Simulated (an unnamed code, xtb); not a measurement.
Two isomers of C5H7F

We compare X, `C[C@@H]1C=C[C@H]1F`, a singlet, with Y, `FCC1=CCC1`, a singlet. Both are isolated molecules in the gas phase, relaxed with PBE0-D3(BJ)/def2-SVP; each stands in its lowest conformer found.

Runs give these differences E(Y) − E(X): GFN2-xTB −0.7 kcal/mol; HF/STO-3G +2.3 kcal/mol (at GFN2-xTB geometries); r2SCAN-D4/def2-SVP +1.8 kcal/mol (at GFN2-xTB geometries).

Which of the two would you expect CCSD(T)/def2-SVP + ΔMP2/def2-TZVPP electronic energies to favour?

Structure X; the calculation gives E(Y) − E(X) = +2.3 kcal/mol.

Level by level:

| level | geometry | E(Y) − E(X) (kcal/mol) | departure from the last row (kcal/mol) | job, with rough time for the two |
| --- | --- | --- | --- | --- |
| GFN2-xTB | GFN2-xTB | −0.7 | −3.1 | optimisation |
| HF/STO-3G | GFN2-xTB | +2.3 | −0.1 | single point, 0.56 s |
| r2SCAN-D4/def2-SVP | GFN2-xTB | +1.8 | −0.5 | single point, 3.7 s |
| PBE0-D3(BJ)/def2-SVP | PBE0-D3(BJ)/def2-SVP | +1.6 | −0.7 | optimisation, 46 s |
| HF/def2-SVP | PBE0-D3(BJ)/def2-SVP | +1.2 | −1.2 | part of the CCSD(T) run |
| MP2/def2-SVP | PBE0-D3(BJ)/def2-SVP | +2.3 | 0.0 | part of the CCSD(T) run |
| CCSD(T)/def2-SVP | PBE0-D3(BJ)/def2-SVP | +2.4 | +0.1 | single point |
| CCSD(T)/def2-SVP + ΔMP2/def2-TZVPP | PBE0-D3(BJ)/def2-SVP | +2.3 |  | single point, 51 s |

As drawn, both hold the same kinds of bond in the same numbers. Structure X has 1 methyl group, Y 0.

GFN2-xTB puts the two in the other order. The largest departure from CCSD(T)/def2-SVP + ΔMP2/def2-TZVPP is that of GFN2-xTB, 3.1 kcal/mol. The last row adds to CCSD(T) the change of the MP2 difference between the two basis sets, here −0.1 kcal/mol.

With thermal terms from frequencies at re-optimised GFN2-xTB minima (ideal gas, soft modes damped towards free rotors, one conformer each, 298.15 K, 1 atm): the zero-point term adds 0.0 kcal/mol; ΔH is +2.4 and ΔG +1.9 kcal/mol.

The correlated steps freeze 6 core orbitals. Mirror images aren't counted in ΔG. Run with the unnamed code, xtb 6.7.1; the last row on 2 threads of Intel(R) Xeon(R) Processor @ 2.70GHz on a shared host.
